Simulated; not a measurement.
Born–Oppenheimer molecular dynamics of C4H6 + H3N (14 atoms, charge 0, multiplicity 1). It starts from a relaxed structure.

The calculation used RKS B3LYP-D4/6-31G*.

```yaml
ensemble: NVT, Nosé–Hoover chain
time_step: 0.25 fs
steps_asked: 166
set_temperature: 500 K
thermostat: time constant 100 fs, chain length 1
seed: 422429
```

First frame:

```xyz
14
Properties=species:S:1:pos:R:3
N 0.268 -0.287 -3.260
H -0.510 -0.575 -2.669
H -0.133 0.313 -3.980
H 0.591 -1.127 -3.738
C -0.457 -0.789 2.889
C -0.249 0.236 2.051
C 0.205 0.099 0.674
C 0.417 1.127 -0.160
H -0.292 -1.819 2.578
H -0.796 -0.637 3.909
H -0.424 1.255 2.400
H 0.383 -0.918 0.323
H 0.248 2.153 0.164
H 0.748 0.970 -1.182
```

Q: What does the run give?

A: All steps were run.

```json
{
  "steps done": "166",
  "time covered": "41.5 fs",
  "mean temperature over the second half": "262 K",
  "spread of the potential energy over the second half": "4.0 meV per atom",
  "mean potential energy of the second half above the start": "27.7 meV per atom"
}
```

The conserved energy stayed within 0.097 meV per atom of its start (net change 0.068 meV per atom), so the integration is sound. The mean temperature of the second half is 48 % below the set value. A run of 0.042 ps of so small a system gives no equilibrium averages.

Q: What happens to the structure?

A: The same pairs are bonded in the first frame and the last. Pairs count as bonded within 1.25 times the sum of covalent radii (0.12 Å more for H–H). The details hang on the random start.

Q: How do temperature and energy run in time?

A: 
```tsv
time (fs)	T (K)	potential energy less start (eV)	conserved less start (meV/atom)
0	500	0.000	0.00
2	324	0.275	0.09
4	266	0.364	0.05
6	184	0.491	0.07
8	173	0.508	0.09
10	339	0.251	0.01
12	282	0.341	0.08
14	311	0.298	0.04
16	285	0.339	0.06
18	276	0.355	0.07
20	309	0.303	0.03
22	245	0.405	0.07
24	224	0.440	0.06
26	216	0.454	0.07
28	285	0.348	0.05
30	276	0.365	0.06
32	277	0.366	0.05
34	254	0.403	0.07
36	269	0.382	0.07
38	344	0.268	0.03
40	247	0.423	0.07
```

Time of the run: 7.8 min on 2 threads of Arm Neoverse N1 (shared host), peak memory 0.16 GiB.
